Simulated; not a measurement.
We consider chalcopyrite AgAlS₂, described by revPBE (PAW).

Run with plane-wave cutoff 520 eV, 8×8×8 k mesh, Fermi–Dirac smearing 0.01 eV, no spin polarisation, scalar-relativistic PAW data made under PBE.

On both sides of the equilibrium volume: at 21.824 Å³/atom the pressure is 1.22 GPa and the direct gap at Γ 1.979 eV; at 22.715 Å³/atom they are -1.06 GPa and 1.869 eV. The fitted bulk modulus is 56.9 GPa.

Task: Work out the volume deformation potential of this gap and its pressure coefficient, in two ways.

Result: a_V = dE_g/d ln V = (1.869 − 1.979)/ln(22.715/21.824) = -2.75 eV. Since dP = −B d ln V, dE_g/dP = −a_V/B = 48 meV/GPa. Straight from the pressures: (1.979 − 1.869)/(1.22 − (-1.06)) = 48 meV/GPa. At this level and over this range the gap at Γ widens under pressure.

Spin–orbit coupling is not included.

Note: the volume lies 7 % above that of the published cell; the bulk modulus comes from volumes at which shape and atoms were relaxed.
